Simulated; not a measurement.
## Surface energy of the (100) face (lowest termination tried) of rock-salt NaF at several levels of theory

No measured value is used here.

```csv
level (code),value (J/m²)
PBE,0.27
PBEsol,(withheld)
r²SCAN,0.36
```

Q: Complete the blanks.

A: 
- PBEsol, value (J/m²): 0.29

Computed faces are unreconstructed. Each level is taken at its own relaxed cell. The program's density-functional and Hartree–Fock values are scalar-relativistic unless marked +SOC, with PAW data made under PBE.
